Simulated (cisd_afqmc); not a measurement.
Input (AFQMC/UCISD/cc-pV(Q+d)Z; cisd_afqmc is a phaseless AFQMC code with CISD trial states that reads the integrals written by the unnamed code): A basis named .json is the Basis Set Exchange file of that set.

Unnamed-code input:
```python
import cisd_afqmc

open("ham.yaml", "w").write("""\
crystal:
  periodic: [false, false, false]
  atoms:
    - {symbol: Si, position_ang: [0.00976226, 0.12147491, 0.05267525]}
    - {symbol: H, position_ang: [0.68266405, -0.58302634, -1.12432756]}
    - {symbol: H, position_ang: [-0.81933564, -1.11762244, 0.38687413]}
basis:
  gaussian:
    orbitals: cc-pV_Q+d_Z.json
correlation: {method: ccsd, electrons: outside_noble_gas, hamiltonian_folder: ham}
magnetization: {spin_polarized: true, initial_magnetization: 0}
scf: {lower_state_search: full}
""")
rep = cisd_afqmc.dft("ham.yaml")
e_ccsd = rep["correlation"]["coupled_cluster"]["energy"]["hartree"]
out = cisd_afqmc.run("ham", e_ccsd, trial="CISD", walkers=1000, populations=1, threads=12, dt=0.005, steps=40, early=24, settle=10, least=100,
    cut=5e-5, rank_cut=2e-4, target=0.0004, seconds=1000, seed=4, memory=62639, gpu=True)
```

Output:

```
orbitals 119, occupied [3, 3], factors 573 of 740, rank of the doubles 270 of 696
E(HF) = -290.038849
E(CCSD) on the cut factors = -290.176195, shift to the whole factors -0.000008
Energy of the trial state on the determinant = -290.176050
  tau behind 7.2 of longer steps, mean of the populations' last blocks
   2.0  -290.18021
   4.0  -290.18080
   6.0  -290.18058
   8.0  -290.18111
  10.0  -290.18122
  12.0  -290.18098
  14.0  -290.18085
  16.0  -290.18197
  18.0  -290.18112
  20.0  -290.18172
  22.0  -290.18098
blocks 100 (0 outliers left out), error by blocks joined: 1: 0.00006, 2: 0.00009, 4: 0.00011, 8: 0.00013
E(AFQMC/CISD) = -290.18113 +/- 0.00013
```

The determinant is spin-contaminated: <S^2> is 0.43, 0.43 over the pure value. In a CCSD(T) run of this state the restricted determinant is unstable towards broken spin symmetry.

A triplet may lie lower; no result for it is given here.
